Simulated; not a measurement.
Born–Oppenheimer molecular dynamics of CH$_{6}$Si (8 atoms, charge 0, multiplicity 1). It starts at the highest image of a converged band, a first-order saddle point between two minima.

Theory: RKS revPBE-D4/def2-TZVP.

```yaml
ensemble: NVE (velocity Verlet)
time_step: 0.5 fs
steps_asked: 200
starting_velocities_drawn_for: 100 K
seed: 3283
```

First frame:

```xyz
8
Properties=species:S:1:pos:R:3
Si 0.257 0.022 -0.517
C 1.012 0.007 1.718
H 0.017 -0.127 2.147
H 1.666 -0.842 1.938
H 1.455 0.966 2.006
H 1.587 0.110 0.234
H -0.655 1.136 -0.079
H -0.436 -1.272 -0.185
```

**Question.** What does the run give?

**Answer.** All steps were run.

```json
{
  "steps done": "200",
  "time covered": "100 fs",
  "mean temperature over the second half": "534 K",
  "spread of the potential energy over the second half": "12.1 meV per atom",
  "mean potential energy of the second half above the start": "-42.2 meV per atom"
}
```

The conserved energy stayed within 0.51 meV per atom of its start (net change -0.16 meV per atom), so the integration is sound. The kinetic energy rose, since the run started high on the potential surface and went downhill. It ends in pieces (CH4 + H2Si), so much of that is their flight and rotation, not heat. A run of 0.1 ps of so small a system gives no equilibrium averages. The orbitals stay closed-shell, which can raise the energy where a bond breaks towards radicals; this wasn't checked here.

**Question.** What happens to the structure?

**Answer.** Between its relaxed ends the band would form C2–H6 and break Si1–C2, Si1–H6. These pairs go: C2–H6 1.59 → 1.16 Å, Si1–C2 2.36 → 3.84 Å, Si1–H6 1.53 → 4.23 Å. In the last frame they stand as after the step (other bonds may differ from the relaxed reactants and products). It ends as CH4 + H2Si. Pairs count as bonded within 1.25 times the sum of covalent radii (0.12 Å more for H–H). Another seed would give other details.

**Question.** How do temperature and energy run in time?

**Answer.** 
```tsv
time (fs)	T (K)	potential energy less start (eV)	conserved less start (meV/atom)
0	100	0.000	0.00
8	36	0.050	0.05
16	334	-0.181	0.03
24	738	-0.497	-0.28
32	773	-0.523	-0.13
40	566	-0.360	0.08
48	561	-0.357	0.05
56	831	-0.570	-0.39
64	403	-0.234	0.14
72	683	-0.456	-0.47
80	523	-0.329	-0.12
88	483	-0.297	-0.02
96	428	-0.254	0.02
```

Run time: 3.4 min on 2 threads of Arm Neoverse V1 (shared host), peak memory 0.14 GiB.
